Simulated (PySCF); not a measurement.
PySCF input:

```python
from pyscf import gto, scf, mp, cc as ccmod

mol = gto.M(
    atom='''
    P    -0.00000000   -0.00000000   -1.03508465
    P     0.00000000    0.00000000    1.03508465
    ''',
    basis='cc-pvdz',
    charge=0,
    spin=2,
    symmetry='D2h',
    verbose=4,
)

mf = scf.UHF(mol)
mf.conv_tol = 1e-10
mf.max_cycle = 100
mf.kernel()
mp2 = mp.MP2(mf, frozen=10).run()
cc = ccmod.CCSD(mf, frozen=10)
cc.max_cycle = 100
cc.kernel()
et = cc.ccsd_t()
print(f'E(CCSD(T)) = {cc.e_tot + et:.9f}')
```

Question: Which total energy does the run end on?

Answer: -681.63693 Eh (CCSD(T)/cc-pVDZ). This is triplet P2, an excited state; the ground state of P2 is a closed-shell singlet.
